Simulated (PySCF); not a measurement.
C3H4ClO (charge -1).
SMILES with atom numbers: `[CH3:1]/[C:2]([Cl:3])=[CH:4]\[O-:5]` (hydrogens: H6, H7, H8 on C1; H9 on C4)

Computed geometry: GFN2-xTB, gas phase.

(1) What internal coordinates does the optimisation give?

Answers

(1) 
```csv
bond,length (bohr),order
C1–C2,2.818,single
C2–Cl3,3.345,single
C2=C4,2.564,double
C4–O5,2.379,single
"C1–H6, C1–H7, C1–H8",2.068,single
C4–H9,2.119,single
```

Bonds in one row agree within 0.02 bohr and their mean is given. Orders are formal, as drawn. A selection of angles:
```csv
angle,degrees
C2–C1–H6,112.5
C2–C1–H7,106.5
H6–C1–H7,108.9
H6–C1–H8,107.5
C1–C2–Cl3,114.1
C1–C2–C4,127.2
Cl3–C2–C4,118.7
C2–C4–O5,126.6
C2–C4–H9,114.8
O5–C4–H9,118.7
```

Torsions: C1–C2–C4–O5 0° (synperiplanar).

The 2 C–C bonds span 1.357 Å (C2=C4, drawn double in one of several resonance forms) to 1.491 Å (C1–C2, drawn single), a spread of 0.134 Å. Of the pairs four or more bonds apart, O5···H7 is among the closest relative to their van der Waals radii: 2.59 Å, 95 % of the sum of Bondi's values. C2 (carbon bonded to 2 C and Cl) is planar (angles 127.2°, 118.7° and 114.1°, sum 360.0°, 0.00 Å off the plane of its three neighbours). The 5 heavy atoms lie in one plane (0.000 Å rms). C4 (vinylic carbon bearing oxygen) is planar (angles 126.6°, 118.7° and 114.8°, sum 360.0°, 0.00 Å off the plane of its three neighbours).

Point group: Cs (tolerance 0.08 Å). Stationary, but not proved a minimum.

Run time: the PBE0/pcSseg-1 NMR shielding run behind this (9 atoms in its input) took 6.4 s on one thread (processor not recorded).
